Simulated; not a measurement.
Voigt–Reuss–Hill bulk modulus of rhombohedral A7 Sb at several levels of theory

No measured bulk modulus is used here. The r²SCAN row is at the measured cell, the others at their own relaxed cells.

```json
[
 {"level (code)": "LDA", "value (GPa)": "46.4", "cell (Å³/atom)": "29.13"},
 {"level (code)": "PBE", "value (GPa)": "___", "cell (Å³/atom)": "31.86"},
 {"level (code)": "r²SCAN", "value (GPa)": "42.8", "cell (Å³/atom)": "30.20"},
 {"level (code)": "HSE06", "value (GPa)": "37.4", "cell (Å³/atom)": "31.05"}
]
```

Q: Fill in the missing entries.

A: 
- PBE, value (GPa): 33.0

LDA: LDA has no dispersion term either, though it tends to give short spacings of layers, chains or molecules. PBE, HSE06: the cell comes from a level without a dispersion term, which matters for the spacing of layers, chains or molecules. HSE06: hybrids on metals are sensitive to the k mesh. HSE06: the run warned that the count of filled bands differs between k points. Values are at the level's own equilibrium cell; r²SCAN at the measured cell, where it is under a compression of 1.4 to 1.6 GPa. Compression tends to raise the bulk modulus, so this row isn't strictly comparable with the relaxed ones. Cutoffs and k meshes differ between the levels. The program's density-functional and Hartree–Fock values are scalar-relativistic unless marked +SOC, with PAW data made under PBE.
